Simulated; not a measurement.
**Energy of hypothetical Te on graphite's atomic sites (space group No. 194) less that of trigonal Te, by level of theory**

No measured value is used here.

| level (code) | value (meV/atom) |
|---|---|
| PBE | 320 |
| PBEsol | 338 |
| PBE-D3(BJ) | 361 |

Each level is taken at its own relaxed cell. The program's density-functional and Hartree–Fock values are scalar-relativistic unless marked +SOC, with PAW data made under PBE.

The program is a quantum-chemistry and plane-wave code.
